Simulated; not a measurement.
The gradient vanishes at this geometry of [SiF4]+.

```xyz
5

F      1.5397    -0.1280     0.2949
Si     0.0001     0.0001    -0.0003
F     -0.2720     1.4935    -0.4118
F     -0.7613    -0.4579     1.2977
F     -0.5064    -0.9077    -1.1807
```
Charge +1, spin multiplicity 2.

Task: A frequency calculation with r2SCAN/def2-TZVP, unrestricted follows. What does it show?

Result: Minimum. Vibrational wavenumbers (cm⁻¹): 146, 146, 173, 192, 283, 763, 791, 806, 806. No other multiplicity that converged ends lower. At this point <S²> = 0.75.
